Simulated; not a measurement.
The input, for the program:

```yaml
crystal:
  periodic: [false, false, false]
  atoms:
    - {symbol: Si, position_ang: [0.001118, -0.000463, -0.379139]}
    - {symbol: F, position_ang: [1.475722, 0.012276, 0.191165]}
    - {symbol: F, position_ang: [-0.749117, 1.272698, 0.183069]}
    - {symbol: F, position_ang: [-0.728258, -1.284291, 0.186250]}
basis:
  gaussian: {orbitals: cc-pVDZ}
total_charge: 1
magnetization: {spin_polarized: false, initial_magnetization: 2}
correlation: {method: ccsdt_q, electrons: outside_noble_gas}
```

```sh
$ dft run in.yaml --threads 2 --pin off --events-out ev --progress --plain --max-ram 24576MiB --backend cuda --devices 0, --max-vram 18GiB
```

Output:

```
1044 factors; integrals over basis functions are off by at most 1.1e-7 eV
mean field evaluation 1: about -15962.8515 eV, gradient 4.2e1 eV
mean field evaluation 2: about -15962.9194 eV, gradient 4.2e1 eV
mean field evaluation 4: about -15966.5899 eV, gradient 1.8e0 eV
mean field evaluation 8: about -15966.6331 eV, gradient 5.6e-1 eV
mean field evaluation 16: about -15967.0776 eV, gradient 4.8e-1 eV
mean field evaluation 32: about -15966.5097 eV, gradient 1.7e0 eV
mean field evaluation 64: about -15968.2196 eV, gradient 6.0e0 eV
mean field evaluation 96: about -15968.4157 eV, gradient 3.3e-3 eV
mean field evaluation 128: about -15960.4202 eV, gradient 3.5e-1 eV
mean field evaluation 160: about -15968.4111 eV, gradient 8.8e-1 eV
...
cycle  12  -19.06575470 eV  change    5.6e-5 eV  update   4.3e-5
cycle  13  -19.06562928 eV  change    1.3e-4 eV  update   2.4e-5
cycle  14  -19.06557658 eV  change    5.3e-5 eV  update   1.1e-5
cycle  15  -19.06559961 eV  change   -2.3e-5 eV  update   6.2e-6
cycle  16  -19.06561556 eV  change   -1.6e-5 eV  update   3.3e-6
cycle  17  -19.06561853 eV  change   -3.0e-6 eV  update   1.9e-6
cycle  18  -19.06561539 eV  change    3.1e-6 eV  update   1.2e-6
cycle  19  -19.06561097 eV  change    4.4e-6 eV  update   7.1e-7
cycle  20  -19.06561118 eV  change   -2.1e-7 eV  update   3.8e-7
cycle  21  -19.06561147 eV  change   -2.9e-7 eV  update   2.1e-7
perturbative correction -0.10037759 eV, -0.0036888083 hartree
WARN: these amplitudes may be one of several solutions (largest doubles amplitude 0.09, level shift 9.91 eV)
Total energy: -15985.79890653 eV, -587.4672742512 hartree
```

Ran on 2 threads of AMD EPYC 7R13 with a shared H100 80 GB, shared host: 97 s wall, 1.2 GiB peak host memory.
